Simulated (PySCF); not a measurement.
Gas-phase reaction: CH3CF3 + C2H2 (acetylene) = C2HF3 + C2H4

Energies from PySCF, thermal terms from the rigid-rotor harmonic-oscillator model, ideal gas at 1 bar. † marks an energy on the PBE0/def2-TZVP geometry and frequencies. MP2 freezes the core. All species are closed-shell singlets. MP2 isn't extrapolated to the basis-set limit; its ΔH°(298 K) is 101.0 kJ in def2-SVP and 95.0 kJ in def2-TZVPP. The harmonic model lacks anharmonicity and excited electronic states, which grow with temperature; levels with a mode under 35 cm⁻¹ are left out. Internal rotation in CH3CF3 is treated as a harmonic vibration of one conformer, which makes the entropy rough.

ΔH° and ΔS° at 298 K: HF/def2-TZVP† 83 kJ, 24 J/K; MP2/def2-TZVPP† 95 kJ, 24 J/K; PBE/def2-TZVP† 44 kJ, 24 J/K; PBE0/def2-QZVP† 55 kJ, 24 J/K; ωB97M-V/def2-TZVP† 73 kJ, 24 J/K.

Q: With the heat capacities included, give log10 K (1 bar) at 800, 1200, 1400, 1600, 2500 K from HF/def2-TZVP†, MP2/def2-TZVPP†, PBE/def2-TZVP†, PBE0/def2-QZVP†, ωB97M-V/def2-TZVP†.

A: 
```json
[
 {"T (K)": "800", "HF/def2-TZVP†": "-4.4", "MP2/def2-TZVPP†": "-5.1", "PBE/def2-TZVP†": "-1.8", "PBE0/def2-QZVP†": "-2.6", "ωB97M-V/def2-TZVP†": "-3.7"},
 {"T (K)": "1200", "HF/def2-TZVP†": "-2.7", "MP2/def2-TZVPP†": "-3.2", "PBE/def2-TZVP†": "-1.0", "PBE0/def2-QZVP†": "-1.5", "ωB97M-V/def2-TZVP†": "-2.2"},
 {"T (K)": "1400", "HF/def2-TZVP†": "-2.2", "MP2/def2-TZVPP†": "-2.7", "PBE/def2-TZVP†": "-0.8", "PBE0/def2-QZVP†": "-1.2", "ωB97M-V/def2-TZVP†": "-1.8"},
 {"T (K)": "1600", "HF/def2-TZVP†": "-1.9", "MP2/def2-TZVPP†": "-2.3", "PBE/def2-TZVP†": "-0.6", "PBE0/def2-QZVP†": "-1.0", "ωB97M-V/def2-TZVP†": "-1.5"},
 {"T (K)": "2500", "HF/def2-TZVP†": "-1.0", "MP2/def2-TZVPP†": "-1.3", "PBE/def2-TZVP†": "-0.2", "PBE0/def2-QZVP†": "-0.4", "ωB97M-V/def2-TZVP†": "-0.8"}
]
```
